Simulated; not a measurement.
**Counterpoise correction, worked out**

The pair of C₂H₄ (SMILES C=C, atoms 1–6) and CH₃Cl (SMILES CCl, atoms 7–11), both closed shells, in one local arrangement (a lower one may exist), relaxed at PBE0-D4/def2-TZVP:

| atom | x (Å) | y (Å) | z (Å) |
| --- | --- | --- | --- |
| C1 | 0.5519 | 0.3338 | -1.9538 |
| C2 | -0.4852 | -0.3610 | -1.5133 |
| H3 | 1.5170 | -0.1308 | -2.1261 |
| H4 | 0.4780 | 1.3951 | -2.1662 |
| H5 | -1.4508 | 0.1010 | -1.3394 |
| H6 | -0.4139 | -1.4217 | -1.2991 |
| C7 | 0.0828 | 0.1014 | 2.0881 |
| Cl8 | -1.3733 | -0.9079 | 1.9856 |
| H9 | 0.4220 | 0.3130 | 1.0764 |
| H10 | 0.8433 | -0.4454 | 2.6407 |
| H11 | -0.1718 | 1.0224 | 2.6073 |

Program: an electronic-structure code. Basis: def2-TZVPPD. Cores are frozen in the correlated methods.

CCSD(T) total energies in eV:

| system | geometry | basis functions | energy |
| --- | --- | --- | --- |
| pair | pair | all | -15728.40509 |
| C₂H₄ | as in the pair | all (partner as ghosts) | -2134.50658 |
| CH₃Cl | as in the pair | all (partner as ghosts) | -13593.83733 |
| C₂H₄ | as in the pair | its own | -2134.49566 |
| CH₃Cl | as in the pair | its own | -13593.82596 |
| C₂H₄ | free (PBE0-D4 minimum) | its own | -2134.49521 |
| CH₃Cl | free (PBE0-D4 minimum) | its own | -13593.82579 |

Task: Work out the interaction energy with and without the counterpoise correction, the superposition error, and the binding energy from the relaxed fragments.

Result: Without correction: -15728.40509 − (-2134.49566) − (-13593.82596) = -0.08347 eV.
With correction (each fragment in the whole basis): -15728.40509 − (-2134.50658) − (-13593.83733) = -0.06118 eV = -1.41 kcal/mol.
The superposition error is the difference, 0.02229 eV, 27 % of the uncorrected value: each fragment borrows its partner's functions.
Deformation from the free shapes: -0.00045 eV for C₂H₄ and -0.00017 eV for CH₃Cl (a small negative value is possible, since the free shapes are minima of another method).
Binding energy from relaxed fragments: -0.06118 + (-0.00045) + (-0.00017) = -0.06180 eV = -1.43 kcal/mol (electronic, without zero-point energy; negative means bound). For comparison, the corrected interaction energy by CCSD(T) at an estimated basis limit (MP2 extrapolated from triple and quadruple zeta, plus CCSD(T) − MP2 in triple zeta) is -0.072 eV; triple zeta with the correction binds less.

T1 diagnostic: at most 0.011.

For scale, one of the runs: CCSD(T)/def2-TZVPPD, 281 basis functions, launched by `dft run in.yaml --threads 4 --pin off --events-out ev --progress --plain --max-ram 9574MiB`. Time: 2.7 min of wall clock on 4 CPU threads of an AMD EPYC 7R43; the host was shared. Peak host memory: 8 GiB.
